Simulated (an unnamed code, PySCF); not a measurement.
System: NaLi (charge 0, singlet). SMILES: [Li][Na]
Geometry: optimised at B3LYP-D3(BJ)/def2-TZVP (unnamed code).
Unstable Hartree-Fock reference: [Li][Na].

Property: enthalpy of formation at 298 K (from the atomisation energy, B3LYP-D3(BJ)/def2-TZVP harmonic zero-point and thermal terms from PySCF, and the atoms' enthalpies of formation in the G2/97 table; no spin-orbit terms, and no core term in the frozen-core levels), in kcal/mol. Cores are frozen in the correlated levels unless marked. UHF or UKS for open shells. Spin-orbit coupling is left out. No relativistic terms. The coupled-cluster limit lacks core correlation, which all-electron functionals hold. CBS(X,Y): correlation extrapolated as X^-3; Hartree-Fock from the larger set.

```
level                                        program  enthalpy of formation at 298 K (kcal/mol)
------------------------------------  --------------  -----------------------------------------
HF/STO-3G                                    unnamed                                      -75.2
HF/def2-TZVPD                                  PySCF                                       62.3
BLYP/def2-TZVPD                              unnamed                                       44.8
revPBE-D4/def2-TZVPD                 unnamed + dftd4                                       45.3
LC-wPBE-D4/def2-TZVPD                unnamed + dftd4                                       47.8
B2GP-PLYP-D4/def2-TZVPD              unnamed + dftd4                                       46.8
RPA@PBE/def2-QZVPP                           unnamed                                       48.9
MP2/6-31G*                                   unnamed                                       51.5
RI-MP2/def2-TZVPP                            unnamed                                       50.9
CCSD(T)/CBS(def2-TZVPPD,def2-QZVPPD)         unnamed                                       43.2
```
